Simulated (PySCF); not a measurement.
Donors bound to In(H)3. All species are isolated molecules in the gas phase. One relaxed conformer stands for each flexible species; it need not be the lowest. Strings in code marks are SMILES.

Computed with PBE-D3(BJ)/def2-TZVP // PBE0-D4/def2-SVP (PySCF). All candidates: neutral, multiplicity 1. Excitations are Tamm–Dancoff values on a coarser integration grid. The basis has no diffuse functions, so Rydberg states are missing or too high.

```yaml
HOMO–LUMO gap: 4.81 eV
S1 excitation (TDA): 4.87 eV
LUMO: -1.30 eV
```

Question: Say which member has these values.
A) `c1ccncc1`
B) [In(H)3(CO)]
C) [In(H)3(H2O)]
D) [In(H)3(NH3)]

Answer: D, [In(H)3(NH3)]. The others give [In(H)3(CO)]: 3.79 eV, 3.79 eV, -2.99 eV; `c1ccncc1`: 4.06 eV, 4.37 eV, -1.78 eV; [In(H)3(H2O)]: 4.64 eV, 4.72 eV, -1.71 eV
